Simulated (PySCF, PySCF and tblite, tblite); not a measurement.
# C₅H₁₀O: conformers and averaged spectra, part 2 of 4

PySCF and tblite. Atoms count from 0. Earlier steps stand in the parts before.

## 6. Shieldings, conformer 2: mPW1PW91/pcSseg-1 in chloroform

The job: settings as JSON, then the geometry in Å.

```
{"job": {"xc": "mPW1PW91", "basis": "pcSseg-1", "solvent": "chloroform", "kind": "nmr", "pop": false}, "charge": 0, "multiplicity": 1}
C     -1.803552     0.758185    -0.689713
C     -1.441388    -0.475670     0.127436
C     -0.049294    -0.352019     0.744833
C      1.061483    -0.481063    -0.278375
C      2.378924     0.110142     0.162530
O      0.916813    -1.017693    -1.346065
H     -1.093113     0.893322    -1.501403
H     -1.793513     1.650470    -0.066011
H     -2.796606     0.651205    -1.119029
H     -1.458807    -1.354425    -0.518973
H     -2.177522    -0.619388     0.921008
H      0.106428    -1.158229     1.468403
H      0.054054     0.594000     1.279614
H      2.592016    -0.150573     1.195910
H      2.314678     1.194917     0.092242
H      3.181798    -0.234238    -0.483816
```

What it wrote:

```text
coarse grid: 12720 points
cycle   1  E = -271.5121071859  dE =  5.997e-01  |g| = 8.015e-01  |ddm| = 3.346e+00
cycle   2  E = -271.2433337648  dE =  2.688e-01  |g| = 1.442e+00  |ddm| = 1.909e+00
cycle   3  E = -271.6357205556  dE = -3.924e-01  |g| = 1.677e-01  |ddm| = 1.423e+00
cycle   4  E = -271.6420838006  dE = -6.363e-03  |g| = 4.169e-02  |ddm| = 1.499e-01
cycle   5  E = -271.6424720945  dE = -3.883e-04  |g| = 7.643e-03  |ddm| = 3.565e-02
cycle   6  E = -271.6424842040  dE = -1.211e-05  |g| = 2.715e-03  |ddm| = 7.398e-03
cycle   7  E = -271.6424857771  dE = -1.573e-06  |g| = 5.685e-04  |ddm| = 2.770e-03
final grid: 120968 points
cycle   8  E = -271.6915801550  dE = -3.647e-05  |g| = 8.507e-03  |ddm| = 2.328e-02
cycle   9  E = -271.6915547964  dE =  2.536e-05  |g| = 1.442e-02  |ddm| = 1.611e-02
cycle  10  E = -271.6915950147  dE = -4.022e-05  |g| = 1.781e-03  |ddm| = 1.072e-02
cycle  11  E = -271.6915956570  dE = -6.423e-07  |g| = 1.101e-04  |ddm| = 1.311e-03
cycle  12  E = -271.6915956592  dE = -2.240e-09  |g| = 6.200e-05  |ddm| = 1.678e-04
cycle  13  E = -271.6915956601  dE = -9.089e-10  |g| = 1.152e-05  |ddm| = 5.911e-05
converged SCF energy = -271.6915956601

GIAO shielding tensors (ppm)
atom      isotropic    diamagn.    paramagn.     s11        s22        s33       span
  0 C      170.873     248.403     -77.529    155.713    169.815    187.092     31.379
  1 C      166.425     247.664     -81.238    159.106    165.961    174.210     15.104
  2 C      138.786     255.234    -116.448    116.092    131.689    168.577     52.486
  3 C      -32.076     250.431    -282.507   -109.818    -88.508    102.098    211.916
  4 C      151.632     251.506     -99.874    129.314    134.008    191.573     62.259
  5 O     -287.794     404.050    -691.844   -840.451   -390.042    367.112   1207.563
  6 H       30.914      31.714      -0.801     26.559     30.792     35.390      8.831
  7 H       31.194      30.715       0.479     27.105     29.279     37.199     10.095
  8 H       30.737      28.803       1.934     26.189     27.808     38.214     12.025
  9 H       29.724      31.789      -2.065     26.259     27.714     35.199      8.940
 10 H       30.466      30.562      -0.096     25.406     28.863     37.128     11.722
 11 H       29.263      31.814      -2.550     25.108     28.589     34.093      8.985
 12 H       29.222      34.062      -4.840     25.894     28.906     32.866      6.971
 13 H       29.200      29.376      -0.176     25.884     29.497     32.220      6.336
 14 H       29.478      29.898      -0.420     26.758     28.728     32.949      6.191
 15 H       29.803      28.470       1.332     26.343     27.947     35.117      8.774
```

Run time: 17 s. Hardware: 1 thread of Intel Xeon 6975P-C, shared host.

In short: HOMO -7.30 eV, LUMO -0.28 eV; dipole 3.44 D.

## 7. Single-point energy, conformer 2: CAM-B3LYP/def2-TZVP in chloroform

Changed since step 6:

```diff
@@ -1,2 +1,2 @@
-{"job": {"xc": "mPW1PW91", "basis": "pcSseg-1", "solvent": "chloroform", "kind": "nmr", "pop": false}, "charge": 0, "multiplicity": 1}
+{"job": {"xc": "CAM-B3LYP", "basis": "def2-TZVP", "solvent": "chloroform", "kind": "sp"}, "charge": 0, "multiplicity": 1}
 C     -1.803552     0.758185    -0.689713
```

What it wrote:

```text
coarse grid: 12720 points
cycle   1  E = -271.6190672901  dE =  7.473e-01  |g| = 8.332e-01  |ddm| = 2.790e+00
cycle   2  E = -271.4487215477  dE =  1.703e-01  |g| = 1.323e+00  |ddm| = 2.404e+00
cycle   3  E = -271.7526449518  dE = -3.039e-01  |g| = 9.447e-02  |ddm| = 1.791e+00
cycle   4  E = -271.7544486122  dE = -1.804e-03  |g| = 4.160e-02  |ddm| = 9.275e-02
cycle   5  E = -271.7548447126  dE = -3.961e-04  |g| = 5.510e-03  |ddm| = 3.907e-02
cycle   6  E = -271.7548527720  dE = -8.059e-06  |g| = 2.172e-03  |ddm| = 9.917e-03
final grid: 120968 points
cycle   7  E = -271.7495876607  dE = -5.195e-05  |g| = 5.527e-03  |ddm| = 4.705e-02
cycle   8  E = -271.7495865699  dE =  1.091e-06  |g| = 6.268e-03  |ddm| = 7.687e-03
cycle   9  E = -271.7495942751  dE = -7.705e-06  |g| = 1.131e-03  |ddm| = 4.751e-03
cycle  10  E = -271.7495944822  dE = -2.071e-07  |g| = 2.804e-04  |ddm| = 8.315e-04
cycle  11  E = -271.7495944978  dE = -1.562e-08  |g| = 3.972e-05  |ddm| = 4.979e-04
cycle  12  E = -271.7495944982  dE = -4.271e-10  |g| = 1.555e-05  |ddm| = 9.279e-05
converged SCF energy = -271.7495944982
```

Wall time 18 s (1 thread of Intel Xeon 6975P-C, shared host); peak memory 1.1 GiB.

Key values: HOMO -8.69 eV, LUMO 0.95 eV; dipole 3.54 D.

## 8. Shieldings, conformer 3: mPW1PW91/pcSseg-1 in chloroform

The job: settings as JSON, then the geometry in Å.

```
{"job": {"xc": "mPW1PW91", "basis": "pcSseg-1", "solvent": "chloroform", "kind": "nmr", "pop": false}, "charge": 0, "multiplicity": 1}
C     -2.301885     0.470577    -0.078110
C     -0.961133    -0.111042     0.350667
C      0.021202    -0.178944    -0.826828
C      1.316277    -0.812774    -0.366288
C      2.358976     0.161637     0.119114
O      1.487905    -2.005034    -0.369815
H     -2.981944     0.516138     0.768977
H     -2.756321    -0.145550    -0.850356
H     -2.175366     1.476779    -0.472175
H     -1.106468    -1.117591     0.747156
H     -0.535349     0.504072     1.146884
H      0.201034     0.824795    -1.213356
H     -0.416115    -0.797391    -1.612495
H      2.752907     0.708260    -0.736247
H      3.173345    -0.365730     0.608417
H      1.915336     0.880742     0.803184
```

What it wrote:

```text
coarse grid: 12720 points
cycle   1  E = -271.5116980133  dE =  5.940e-01  |g| = 8.003e-01  |ddm| = 3.338e+00
cycle   2  E = -271.2482714907  dE =  2.634e-01  |g| = 1.435e+00  |ddm| = 1.869e+00
cycle   3  E = -271.6338552610  dE = -3.856e-01  |g| = 1.664e-01  |ddm| = 1.378e+00
cycle   4  E = -271.6401818742  dE = -6.327e-03  |g| = 4.214e-02  |ddm| = 1.501e-01
cycle   5  E = -271.6405723690  dE = -3.905e-04  |g| = 9.396e-03  |ddm| = 3.733e-02
cycle   6  E = -271.6405918502  dE = -1.948e-05  |g| = 2.847e-03  |ddm| = 8.790e-03
cycle   7  E = -271.6405935233  dE = -1.673e-06  |g| = 5.763e-04  |ddm| = 2.746e-03
final grid: 120968 points
cycle   8  E = -271.6902828253  dE = -3.276e-05  |g| = 8.834e-03  |ddm| = 2.243e-02
cycle   9  E = -271.6902536391  dE =  2.919e-05  |g| = 1.527e-02  |ddm| = 1.674e-02
cycle  10  E = -271.6902988237  dE = -4.518e-05  |g| = 1.733e-03  |ddm| = 1.126e-02
cycle  11  E = -271.6902994347  dE = -6.110e-07  |g| = 1.250e-04  |ddm| = 1.227e-03
cycle  12  E = -271.6902994374  dE = -2.727e-09  |g| = 7.559e-05  |ddm| = 1.871e-04
cycle  13  E = -271.6902994388  dE = -1.376e-09  |g| = 1.096e-05  |ddm| = 6.868e-05
cycle  14  E = -271.6902994388  dE = -2.910e-11  |g| = 2.347e-06  |ddm| = 1.117e-05
converged SCF energy = -271.6902994388

GIAO shielding tensors (ppm)
atom      isotropic    diamagn.    paramagn.     s11        s22        s33       span
  0 C      168.637     246.215     -77.579    158.570    160.735    186.605     28.035
  1 C      159.778     249.114     -89.336    149.778    160.128    169.428     19.650
  2 C      135.892     253.952    -118.060    111.155    129.413    167.107     55.952
  3 C      -33.840     249.735    -283.575   -112.244    -90.973    101.697    213.942
  4 C      153.691     252.412     -98.721    130.886    139.899    190.287     59.401
  5 O     -298.525     401.044    -699.570   -840.161   -385.843    330.428   1170.589
  6 H       30.375      28.373       2.001     26.022     27.505     37.596     11.574
  7 H       30.705      29.417       1.288     26.558     28.927     36.631     10.074
  8 H       30.774      29.815       0.959     26.641     29.128     36.553      9.912
  9 H       30.287      32.489      -2.202     25.639     29.867     35.356      9.716
 10 H       30.097      32.854      -2.757     25.571     30.011     34.709      9.138
 11 H       29.197      33.862      -4.665     26.332     29.070     32.188      5.857
 12 H       29.821      32.950      -3.130     26.917     29.185     33.360      6.442
 13 H       29.409      28.808       0.600     26.230     28.620     33.375      7.144
 14 H       29.994      28.711       1.282     26.801     27.890     35.289      8.488
 15 H       29.017      31.382      -2.366     25.588     30.403     31.059      5.471
```

It took 15 s on 1 thread of Intel Xeon 6975P-C, shared host.

Key values: HOMO -7.22 eV, LUMO -0.30 eV; dipole 3.65 D.

## 9. Single-point energy, conformer 3: CAM-B3LYP/def2-TZVP in chloroform

Changed since step 8:

```diff
@@ -1,2 +1,2 @@
-{"job": {"xc": "mPW1PW91", "basis": "pcSseg-1", "solvent": "chloroform", "kind": "nmr", "pop": false}, "charge": 0, "multiplicity": 1}
+{"job": {"xc": "CAM-B3LYP", "basis": "def2-TZVP", "solvent": "chloroform", "kind": "sp"}, "charge": 0, "multiplicity": 1}
 C     -2.301885     0.470577    -0.078110
```

What it wrote:

```text
coarse grid: 12720 points
cycle   1  E = -271.6193802870  dE =  7.403e-01  |g| = 8.324e-01  |ddm| = 2.777e+00
cycle   2  E = -271.4484628412  dE =  1.709e-01  |g| = 1.325e+00  |ddm| = 2.777e+00
cycle   3  E = -271.7519856103  dE = -3.035e-01  |g| = 9.267e-02  |ddm| = 2.071e+00
cycle   4  E = -271.7537318156  dE = -1.746e-03  |g| = 4.181e-02  |ddm| = 9.698e-02
cycle   5  E = -271.7541312107  dE = -3.994e-04  |g| = 6.086e-03  |ddm| = 4.091e-02
cycle   6  E = -271.7541405338  dE = -9.323e-06  |g| = 2.594e-03  |ddm| = 9.000e-03
final grid: 120968 points
cycle   7  E = -271.7490753084  dE = -4.984e-05  |g| = 5.911e-03  |ddm| = 4.745e-02
cycle   8  E = -271.7490734122  dE =  1.896e-06  |g| = 6.963e-03  |ddm| = 8.193e-03
cycle   9  E = -271.7490829013  dE = -9.489e-06  |g| = 1.165e-03  |ddm| = 5.856e-03
cycle  10  E = -271.7490831255  dE = -2.242e-07  |g| = 2.903e-04  |ddm| = 8.589e-04
cycle  11  E = -271.7490831425  dE = -1.701e-08  |g| = 4.768e-05  |ddm| = 6.234e-04
cycle  12  E = -271.7490831432  dE = -6.200e-10  |g| = 1.828e-05  |ddm| = 1.471e-04
converged SCF energy = -271.7490831432
```

It took 17 s on 1 thread of Intel Xeon 6975P-C, shared host; peak memory 1.1 GiB.

In short: HOMO -8.64 eV, LUMO 0.94 eV; dipole 3.75 D.

## 10. Shieldings, conformer 4: mPW1PW91/pcSseg-1 in chloroform

The job: settings as JSON, then the geometry in Å.

```
{"job": {"xc": "mPW1PW91", "basis": "pcSseg-1", "solvent": "chloroform", "kind": "nmr", "pop": false}, "charge": 0, "multiplicity": 1}
C     -1.800680     0.077299     0.546054
C     -0.957305     0.379388    -0.686604
C      0.126772    -0.680801    -0.901495
C      1.129274    -0.748414     0.231925
C      1.862598     0.536745     0.528414
O      1.333758    -1.762895     0.848838
H     -2.565245     0.838937     0.681495
H     -1.182397     0.045001     1.440458
H     -2.291239    -0.887624     0.442211
H     -0.499958     1.365584    -0.591022
H     -1.602279     0.399945    -1.567885
H      0.675937    -0.457432    -1.819748
H     -0.336103    -1.663837    -1.007645
H      2.110161     1.067598    -0.386558
H      2.765599     0.323518     1.094743
H      1.223511     1.175934     1.135408
```

What it wrote:

```text
coarse grid: 12720 points
cycle   1  E = -271.5110014871  dE =  5.982e-01  |g| = 8.012e-01  |ddm| = 3.331e+00
cycle   2  E = -271.2498434630  dE =  2.612e-01  |g| = 1.431e+00  |ddm| = 1.889e+00
cycle   3  E = -271.6334022654  dE = -3.836e-01  |g| = 1.695e-01  |ddm| = 1.399e+00
cycle   4  E = -271.6399226598  dE = -6.520e-03  |g| = 4.328e-02  |ddm| = 1.526e-01
cycle   5  E = -271.6403406872  dE = -4.180e-04  |g| = 8.294e-03  |ddm| = 3.753e-02
cycle   6  E = -271.6403551086  dE = -1.442e-05  |g| = 2.879e-03  |ddm| = 7.637e-03
cycle   7  E = -271.6403568555  dE = -1.747e-06  |g| = 6.068e-04  |ddm| = 2.791e-03
final grid: 120968 points
cycle   8  E = -271.6898196949  dE = -4.666e-05  |g| = 8.419e-03  |ddm| = 2.917e-02
cycle   9  E = -271.6897944941  dE =  2.520e-05  |g| = 1.426e-02  |ddm| = 1.585e-02
cycle  10  E = -271.6898344310  dE = -3.994e-05  |g| = 1.808e-03  |ddm| = 1.055e-02
cycle  11  E = -271.6898350705  dE = -6.395e-07  |g| = 1.543e-04  |ddm| = 1.309e-03
cycle  12  E = -271.6898350757  dE = -5.248e-09  |g| = 6.675e-05  |ddm| = 2.082e-04
cycle  13  E = -271.6898350767  dE = -1.023e-09  |g| = 1.720e-05  |ddm| = 6.737e-05
cycle  14  E = -271.6898350768  dE = -7.572e-11  |g| = 2.576e-06  |ddm| = 1.532e-05
converged SCF energy = -271.6898350768

GIAO shielding tensors (ppm)
atom      isotropic    diamagn.    paramagn.     s11        s22        s33       span
  0 C      171.103     248.951     -77.848    159.842    167.829    185.638     25.796
  1 C      162.808     249.015     -86.207    157.899    161.072    169.452     11.553
  2 C      134.411     252.439    -118.028    114.114    126.999    162.121     48.007
  3 C      -34.161     249.705    -283.866   -110.844    -92.047    100.409    211.253
  4 C      156.512     252.689     -96.177    136.565    143.692    189.279     52.714
  5 O     -325.780     401.151    -726.931   -887.052   -403.579    313.291   1200.343
  6 H       30.594      29.258       1.336     26.044     27.801     37.936     11.893
  7 H       31.054      31.777      -0.723     26.670     30.763     35.729      9.059
  8 H       30.933      30.482       0.451     27.006     28.595     37.198     10.192
  9 H       29.871      32.658      -2.787     26.420     28.549     34.643      8.223
 10 H       30.013      30.674      -0.662     25.495     28.236     36.306     10.812
 11 H       29.009      31.280      -2.271     26.388     27.168     33.470      7.082
 12 H       29.741      32.398      -2.657     26.531     28.967     33.725      7.194
 13 H       29.306      30.480      -1.174     25.619     29.742     32.557      6.938
 14 H       29.850      28.742       1.107     26.482     27.967     35.100      8.618
 15 H       29.371      31.047      -1.676     25.749     30.048     32.315      6.566
```

Run time: 15 s. Hardware: 1 thread of Intel Xeon 6975P-C, shared host.

Key values: HOMO -7.22 eV, LUMO -0.34 eV; dipole 3.73 D.

## 11. Single-point energy, conformer 4: CAM-B3LYP/def2-TZVP in chloroform

Changed since step 10:

```diff
@@ -1,2 +1,2 @@
-{"job": {"xc": "mPW1PW91", "basis": "pcSseg-1", "solvent": "chloroform", "kind": "nmr", "pop": false}, "charge": 0, "multiplicity": 1}
+{"job": {"xc": "CAM-B3LYP", "basis": "def2-TZVP", "solvent": "chloroform", "kind": "sp"}, "charge": 0, "multiplicity": 1}
 C     -1.800680     0.077299     0.546054
```

What it wrote:

```text
coarse grid: 12720 points
cycle   1  E = -271.6180198797  dE =  7.462e-01  |g| = 8.336e-01  |ddm| = 2.793e+00
cycle   2  E = -271.4478288347  dE =  1.702e-01  |g| = 1.325e+00  |ddm| = 3.270e+00
cycle   3  E = -271.7510784276  dE = -3.032e-01  |g| = 9.564e-02  |ddm| = 2.488e+00
cycle   4  E = -271.7529253061  dE = -1.847e-03  |g| = 4.307e-02  |ddm| = 1.025e-01
cycle   5  E = -271.7533521927  dE = -4.269e-04  |g| = 5.738e-03  |ddm| = 4.307e-02
cycle   6  E = -271.7533606849  dE = -8.492e-06  |g| = 2.378e-03  |ddm| = 1.230e-02
final grid: 120968 points
cycle   7  E = -271.7484571034  dE = -5.746e-05  |g| = 5.686e-03  |ddm| = 5.663e-02
cycle   8  E = -271.7484558052  dE =  1.298e-06  |g| = 6.505e-03  |ddm| = 9.184e-03
cycle   9  E = -271.7484642472  dE = -8.442e-06  |g| = 1.187e-03  |ddm| = 5.635e-03
cycle  10  E = -271.7484644732  dE = -2.260e-07  |g| = 3.143e-04  |ddm| = 1.078e-03
cycle  11  E = -271.7484644933  dE = -2.000e-08  |g| = 4.612e-05  |ddm| = 7.090e-04
cycle  12  E = -271.7484644939  dE = -6.859e-10  |g| = 1.699e-05  |ddm| = 1.465e-04
converged SCF energy = -271.7484644939
```

It took 16 s on 1 thread of Intel Xeon 6975P-C, shared host; peak memory 1.1 GiB.

In short: HOMO -8.64 eV, LUMO 0.88 eV; dipole 3.87 D.

## 12. Couplings, conformer 1: B3LYP/6-31G*+pcJ-1

The job: settings as JSON, then the geometry in Å.

```
{"job": {"xc": "B3LYP", "basis": {"default": "6-31G*", "H": "pcJ-1"}, "nuclei": ["H", "F", "P", "Si", "B"], "kind": "j"}, "charge": 0, "multiplicity": 1}
C      2.423061     0.405171     0.198898
C      1.219864    -0.259741    -0.456007
C     -0.087145     0.140994     0.222504
C     -1.296421    -0.519095    -0.404985
C     -2.619055    -0.046742     0.151923
O     -1.217921    -1.344456    -1.277711
H      2.342804     1.488923     0.139659
H      3.341034     0.102825    -0.298823
H      2.494012     0.123965     1.247822
H      1.323437    -1.345021    -0.409515
H      1.171518     0.016717    -1.510731
H     -0.222280     1.224827     0.183452
H     -0.061688    -0.141793     1.278702
H     -3.422411    -0.691753    -0.193352
H     -2.808135     0.966559    -0.198074
H     -2.595753    -0.031227     1.238340
```

What it wrote:

```text
coarse grid: 12720 points
cycle   1  E = -271.6767664163  dE =  5.917e-01  |g| = 8.768e-01  |ddm| = 3.237e+00
cycle   2  E = -271.1920364823  dE =  4.847e-01  |g| = 1.770e+00  |ddm| = 2.646e+00
cycle   3  E = -271.8310351194  dE = -6.390e-01  |g| = 2.383e-01  |ddm| = 2.060e+00
cycle   4  E = -271.8443631581  dE = -1.333e-02  |g| = 6.094e-02  |ddm| = 2.503e-01
cycle   5  E = -271.8452145017  dE = -8.513e-04  |g| = 1.184e-02  |ddm| = 5.493e-02
cycle   6  E = -271.8452451356  dE = -3.063e-05  |g| = 4.056e-03  |ddm| = 1.297e-02
cycle   7  E = -271.8452488976  dE = -3.762e-06  |g| = 8.327e-04  |ddm| = 4.768e-03
final grid: 120968 points
cycle   8  E = -271.7962462138  dE = -3.840e-05  |g| = 7.918e-03  |ddm| = 2.348e-02
cycle   9  E = -271.7962261794  dE =  2.003e-05  |g| = 1.255e-02  |ddm| = 1.572e-02
cycle  10  E = -271.7962601060  dE = -3.393e-05  |g| = 2.805e-03  |ddm| = 1.117e-02
cycle  11  E = -271.7962616807  dE = -1.575e-06  |g| = 1.480e-04  |ddm| = 2.350e-03
cycle  12  E = -271.7962616840  dE = -3.357e-09  |g| = 9.636e-05  |ddm| = 2.510e-04
cycle  13  E = -271.7962616864  dE = -2.385e-09  |g| = 1.219e-05  |ddm| = 1.050e-04
cycle  14  E = -271.7962616865  dE = -3.672e-11  |g| = 3.032e-06  |ddm| = 1.569e-05
converged SCF energy = -271.7962616865

Indirect spin-spin couplings (Hz)
  i      j    bonds     total        FC       PSO       DSO        SD
  6 H    7 H    2    -13.900   -13.354     2.213    -2.759         -
  6 H    8 H    2    -13.171   -12.656     2.157    -2.671         -
  6 H    9 H    3     15.050    15.977     1.922    -2.850         -
  6 H   10 H    3      4.013     4.139     0.373    -0.500         -
  6 H   11 H    4      0.184    -0.223    -0.935     1.342         -
  6 H   12 H    4     -0.331    -0.185     0.341    -0.487         -
  6 H   13 H    6     -0.242    -0.004     0.589    -0.827         -
  7 H    8 H    2    -13.919   -13.372     2.212    -2.759         -
  7 H    9 H    3      3.816     3.940     0.346    -0.470         -
  7 H   10 H    3      3.699     3.827     0.352    -0.480         -
  7 H   11 H    4     -0.659    -0.202     1.030    -1.487         -
  7 H   12 H    4     -0.609    -0.154     1.027    -1.482         -
  7 H   14 H    6     -0.253    -0.034     0.555    -0.774         -
  7 H   15 H    6     -0.223    -0.001     0.576    -0.797         -
  8 H    9 H    3      3.933     4.059     0.377    -0.503         -
  8 H   10 H    3     14.949    15.878     1.924    -2.854         -
  8 H   11 H    4     -0.330    -0.188     0.330    -0.472         -
  8 H   12 H    4      0.188    -0.226    -0.950     1.364         -
  8 H   13 H    6     -0.223     0.003     0.558    -0.784         -
  8 H   14 H    6     -0.186    -0.032     0.430    -0.585         -
  9 H   10 H    2    -14.337   -14.087     1.702    -1.952         -
  9 H   11 H    3     12.600    13.478     1.851    -2.729         -
  9 H   12 H    3      3.962     3.976     0.230    -0.244         -
  9 H   13 H    5     -0.405    -0.102     0.658    -0.961         -
  9 H   15 H    5     -0.169     0.052     0.504    -0.725         -
 10 H   11 H    3      3.763     3.794     0.251    -0.282         -
 10 H   12 H    3     12.501    13.382     1.853    -2.733         -
 10 H   13 H    5     -0.387    -0.067     0.706    -1.026         -
 10 H   15 H    5     -0.281     0.058     0.797    -1.136         -
 11 H   12 H    2    -19.312   -19.181     1.721    -1.852         -
 11 H   13 H    4      0.547     1.038     1.104    -1.595         -
 11 H   14 H    4      1.643     1.268    -0.843     1.218         -
 11 H   15 H    4     -0.454    -0.533    -0.025     0.103         -
 12 H   13 H    4     -0.597    -0.186     0.925    -1.337         -
 12 H   15 H    4      1.711     1.259    -1.004     1.455         -
 13 H   14 H    2    -15.700   -15.220     2.183    -2.663         -
 13 H   15 H    2    -12.066   -11.510     2.218    -2.774         -
 14 H   15 H    2    -18.799   -18.406     2.204    -2.598         -
```

It took 18 s on 1 thread of Intel Xeon 6975P-C, shared host.

Key values: HOMO -6.67 eV, LUMO -0.26 eV; dipole 2.55 D.

[end of part 2 of 4]
